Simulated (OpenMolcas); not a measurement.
**doublet HF+, step by step**

Wanted: a series of 9 runs (ROHF/3-21G, CASSCF(7,5)/3-21G, CASPT2(7,5)/3-21G, CASPT2[IPEA 0](7,5)/3-21G, SC-NEVPT2(7,5)/3-21G, PC-NEVPT2(7,5)/3-21G, MC-PDFT[tPBE](7,5)/3-21G, MRCI(7,5)/3-21G, and more) of doublet HF+. 

The calculation is run with OpenMolcas 26.06.

1 further run of the same task is left out (set aside as unsound or not needed).

## Step 1: The system as given

HF+: 2 atoms, total charge +1, spin state doublet. As SMILES of the parent species, `F`. The coordinates come from a PBE0-D4/def2-TZVP relaxation. That shape belongs to the parent species and isn't relaxed for this state.

Bond lengths: F1–H2 0.920 Å.

## Step 2: A single-point energy at ROHF/3-21G (run 1)

step1.input reads:

```
&gateway
baslib = $CurrDir
basisset
F.3-21G....
F1 -0.390000 0.144600 -0.196400 angstrom
End of Basis
basisset
H.3-21G....
H2 0.390000 -0.144600 0.196400 angstrom
End of Basis
&seward
&scf
uhf
charge = 1
spin = 2
prorbitals = 1 1
&rasscf
fileorb = $Project.UnaOrb
spin = 2
nactel = 1 0 0
inactive = 4
ras2 = 1
outorbitals = Canonical
orblisting = Nothing
```

The basis set 3-21G is read from a file made from the Basis Set Exchange's data (not shown).

On the command line:

```
export MOLCAS_MEM=1860
pymolcas step1.input > step1.log
```

The log of the run:

```text
--- Start Module: gateway ---
[...]
--- Stop Module: gateway /rc=_RC_ALL_IS_WELL_ ---
[...]
      Basis functions           11
[...]
--- Start Module: scf ---
[...]
       Convergence after  19 Iterations
[...]
::    Total SCF energy                                -98.9562472847
[...]
      Total spin, S                                     0.5009406591
[...]
--- Stop Module: scf /rc=_RC_ALL_IS_WELL_ ---
--- Start Module: rasscf ---
[...]
      Number of active orbitals                  1
[...]
      Spin quantum number                      0.5
[...]
      Active orbitals                            1
[...]
      Number of CSFs                             1
[...]
      Number of root(s) required                 1
[...]
      Convergence after  5 iterations
[...]
      printout of CI-coefficients larger than  0.05 for root  1
      energy=     -98.955137
      conf/sym  1     Coeff  Weight
             1  u   1.00000 1.00000
      Natural orbitals and occupation numbers for root  1
      sym 1:   1.000000
      ************************************************************************************************************************
      *                                                    Final results                                                     *
[...]
::    RASSCF root number  1 Total energy:    -98.95513697
[...]
      Total electronic charge=    9.000000
      Total            charge=    1.000000
[...]
      Dipole Moment (debye):
      Origin of the operator (angstrom)=   -0.3507    0.1300   -0.1766
                   X=  2.3263E+00               Y= -8.6251E-01               Z=  1.1715E+00           Total=  2.7437E+00
      Center of Charge (angstrom)
[...]
--- Stop Module: rasscf /rc=_RC_ALL_IS_WELL_ ---
[...]
```

Wall time 2.1 s (1 thread of Arm Neoverse V2, shared host); peak memory 0.36 GiB.

## Step 3: The energy at CASSCF(7,5)/3-21G (run 2)

step2.inp reads:

```
* FH CASSCF

&GATEWAY
  BasLib
  $CurrDir
  BasisSet
  F.3-21G....
  F1 -0.390000 0.144600 -0.196400 angstrom
  End of Basis
  BasisSet
  H.3-21G....
  H2 0.390000 -0.144600 0.196400 angstrom
  End of Basis

&SEWARD

&RASSCF
  FileOrb
  $CurrDir/step1.RasOrb
  Spin
  2
  Nactel
  7 0 0
  Inactive
  1
  Ras2
  5
  OrbListing
  Nothing
  OrbAppear
  Compact
```

The basis set 3-21G is read from a file made from the Basis Set Exchange's data (not shown).

On the command line:

```
export MOLCAS_MEM=1860
pymolcas step2.inp > step2.log
```

The log of the run:

```text
--- Start Module: gateway ---
[...]
--- Stop Module: gateway /rc=_RC_ALL_IS_WELL_ ---
--- Start Module: seward ---
[...]
      Basis functions           11
--- Stop Module: seward /rc=_RC_ALL_IS_WELL_ ---
--- Start Module: rasscf ---
[...]
      Number of active orbitals                  5
[...]
      Spin quantum number                      0.5
[...]
      Active orbitals                            5
[...]
      Number of CSFs                            40
[...]
      Number of root(s) required                 1
[...]
      Convergence after  9 iterations
[...]
      printout of CI-coefficients larger than  0.05 for root  1
      energy=     -98.977786
      conf/sym  11111     Coeff  Weight
             1  222u0  -0.99570 0.99142
            22  202u2  -0.08604 0.00740
      Natural orbitals and occupation numbers for root  1
      sym 1:   1.999693   1.984328   1.999839   1.000000   0.016139
      ************************************************************************************************************************
      *                                                    Final results                                                     *
[...]
::    RASSCF root number  1 Total energy:    -98.97778553
[...]
      Total electronic charge=    9.000000
      Total            charge=    1.000000
[...]
      Dipole Moment (debye):
      Origin of the operator (angstrom)=   -0.3507    0.1300   -0.1766
                   X=  2.2221E+00               Y= -8.2389E-01               Z=  1.1190E+00           Total=  2.6208E+00
      Center of Charge (angstrom)
[...]
--- Stop Module: rasscf /rc=_RC_ALL_IS_WELL_ ---
[...]
```

It took 1.6 s on 1 thread of Arm Neoverse V2, shared host; peak memory 0.37 GiB.

## Step 4: A single-point energy at CASPT2(7,5)/3-21G (run 3)

step3.input reads:

```
&gateway
baslib
$CurrDir
basisset
F.3-21G....
F1 -0.390000 0.144600 -0.196400 angstrom
End of Basis
basisset
H.3-21G....
H2 0.390000 -0.144600 0.196400 angstrom
End of Basis
&seward
&rasscf
fileorb
$CurrDir/step2.RasOrb
spin
2
nactel
7 0 0
inactive
1
ras2
5
orblisting
Nothing
orbappear
Compact
&caspt2
ipea
0.25
imaginary
0.1
frozen
1
```

The basis set 3-21G is read from a file made from the Basis Set Exchange's data (not shown).

On the command line:

```
export MOLCAS_MEM=1860
pymolcas step3.input > step3.log
```

The log of the run:

```text
--- Start Module: gateway ---
[...]
--- Stop Module: gateway /rc=_RC_ALL_IS_WELL_ ---
[...]
      Basis functions           11
[...]
--- Start Module: rasscf ---
[...]
      Number of active orbitals                  5
[...]
      Spin quantum number                      0.5
[...]
      Active orbitals                            5
[...]
      Number of CSFs                            40
[...]
      Number of root(s) required                 1
[...]
      Convergence after  4 iterations
[...]
      printout of CI-coefficients larger than  0.05 for root  1
      energy=     -98.977786
      conf/sym  11111     Coeff  Weight
             1  222u0  -0.99570 0.99142
            22  202u2  -0.08604 0.00740
      Natural orbitals and occupation numbers for root  1
      sym 1:   1.999693   1.984328   1.999839   1.000000   0.016139
      ************************************************************************************************************************
      *                                                    Final results                                                     *
[...]
::    RASSCF root number  1 Total energy:    -98.97778553
[...]
      Total electronic charge=    9.000000
      Total            charge=    1.000000
[...]
      Dipole Moment (debye):
      Origin of the operator (angstrom)=   -0.3507    0.1300   -0.1766
                   X=  2.2221E+00               Y= -8.2389E-01               Z=  1.1190E+00           Total=  2.6208E+00
      Center of Charge (angstrom)
[...]
--- Stop Module: rasscf /rc=_RC_ALL_IS_WELL_ ---
--- Start Module: caspt2 ---
[...]
 ###    WARNING: User changed nr of frozen orbitals.                         ###
 ###############################################################################
[...]
      E2 (Variational):          -0.0685419289
      Total energy:             -99.0463274596
[...]
      Reference weight:           0.98882
[...]
::    CASPT2 Root  1     Total energy:    -99.04632746
[...]
--- Stop Module: caspt2 /rc=_RC_ALL_IS_WELL_ ---
[...]
```

Wall time 1.5 s (1 thread of Arm Neoverse V2, shared host); peak memory 0.37 GiB.

Runs 4 to 8 aren't shown in full; the table further down has their settings and results.

## Step 5: A single-point energy at MRACPF(7,5)/3-21G (run 9)

step9.input reads:

```
>>> EXPORT MOLCAS_PRINT=2
&GATEWAY
BasLib
$CurrDir
BasisSet
F.3-21G....
F1 -0.390000 0.144600 -0.196400 angstrom
End of Basis
BasisSet
H.3-21G....
H2 0.390000 -0.144600 0.196400 angstrom
End of Basis
&SEWARD
&RASSCF
FileOrb
$CurrDir/step2.RasOrb
Spin
2
Nactel
7 0 0
Inactive
1
Ras2
5
OrbListing
Nothing
OrbAppear
Compact
&MOTRA
LumOrb
Frozen
1
&GUGA
Electrons
7
Spin
2
Inactive
0
Active
5
CIAll
1
&MRCI
ACPF
```

The basis set 3-21G is read from a file made from the Basis Set Exchange's data (not shown).

On the command line:

```
export MOLCAS_MEM=1860
pymolcas step9.input > step9.log
```

The log of the run:

```text
--- Start Module: gateway ---
[...]
--- Stop Module: gateway /rc=_RC_ALL_IS_WELL_ ---
[...]
      Basis functions           11
[...]
      Number of active orbitals                  5
[...]
      Spin quantum number                      0.5
[...]
      Active orbitals                            5
[...]
      Number of CSFs                            40
[...]
      Number of root(s) required                 1
[...]
      Convergence after  4 iterations
[...]
      printout of CI-coefficients larger than  0.05 for root  1
      energy=     -98.977786
      conf/sym  11111     Coeff  Weight
             1  222u0  -0.99570 0.99142
            22  202u2  -0.08604 0.00740
      Natural orbitals and occupation numbers for root  1
      sym 1:   1.999693   1.984328   1.999839   1.000000   0.016139
      ************************************************************************************************************************
      *                                                    Final results                                                     *
[...]
::    RASSCF root number  1 Total energy:    -98.97778553
[...]
      Dipole Moment (debye):
      Origin of the operator (angstrom)=   -0.3507    0.1300   -0.1766
                   X=  2.2221E+00               Y= -8.2389E-01               Z=  1.1190E+00           Total=  2.6208E+00
      Center of Charge (angstrom)
[...]
      *** WARNING: Default frozen orbitals is overwritten by user input.
      *** Default values:   1
[...]
--- Start Module: guga ---
[...]
--- Stop Module: guga /rc=_RC_ALL_IS_WELL_ ---
--- Start Module: mrci ---
[...]
       USE THE DEFAULT ACPF G-VALUE GFAC=  0.28571428571428570
[...]
    MR ACPF CALCULATION.
[...]
            REFERENCE CI ENERGY:   -98.97778553
[...]
        ACPF CORRELATION ENERGY:    -0.07274550
                    ACPF ENERGY:   -99.05053104
[...]
      Total electronic charge=    9.000000
      Total            charge=    1.000000
[...]
  ACPF State   1     Total energy:    -99.05053104
[...]
--- Stop Module: mrci /rc=_RC_ALL_IS_WELL_ ---
[...]
```

Run time: 1.7 s. Hardware: 1 thread of Arm Neoverse V2, shared host; peak memory 0.37 GiB.

## Step 6: Overview of the runs

```csv
run,level,active rule,inactive,energy (Eh),wall time
1,ROHF/3-21G,–,–,-98.955137,2.1 s
2,"CASSCF(7,5)/3-21G",full valence,1,-98.977786,1.6 s
3,"CASPT2(7,5)/3-21G",full valence,1,-99.046327,1.5 s
4,"CASPT2[IPEA 0](7,5)/3-21G",full valence,1,-99.047095,1.5 s
5,"SC-NEVPT2(7,5)/3-21G",full valence,1,-99.043037,1.6 s
6,"PC-NEVPT2(7,5)/3-21G",full valence,1,-99.043745,1.6 s
7,"MC-PDFT[tPBE](7,5)/3-21G",full valence,1,-99.196244,1.7 s
8,"MRCI(7,5)/3-21G",full valence,1,-99.049872,1.6 s
9,"MRACPF(7,5)/3-21G",full valence,1,-99.050531,1.7 s
```

## Step 7: Summary of results

| quantity | value |
| --- | --- |
| run 9, MRACPF(7,5)/3-21G: total energy | -99.05053 Eh |

**Reading.** Below the ROHF energy at the same shape and in the same basis (3-21G): CASSCF(7,5) -22.6 mEh; CASPT2(7,5) -91.2 mEh; CASPT2[IPEA 0](7,5) -92.0 mEh; SC-NEVPT2(7,5) -87.9 mEh; PC-NEVPT2(7,5) -88.6 mEh; MRCI(7,5) -94.7 mEh. Active-space methods hold only the correlation inside their space unless a perturbation or CI step follows. All runs together took 15 s, the longest 2.1 s.
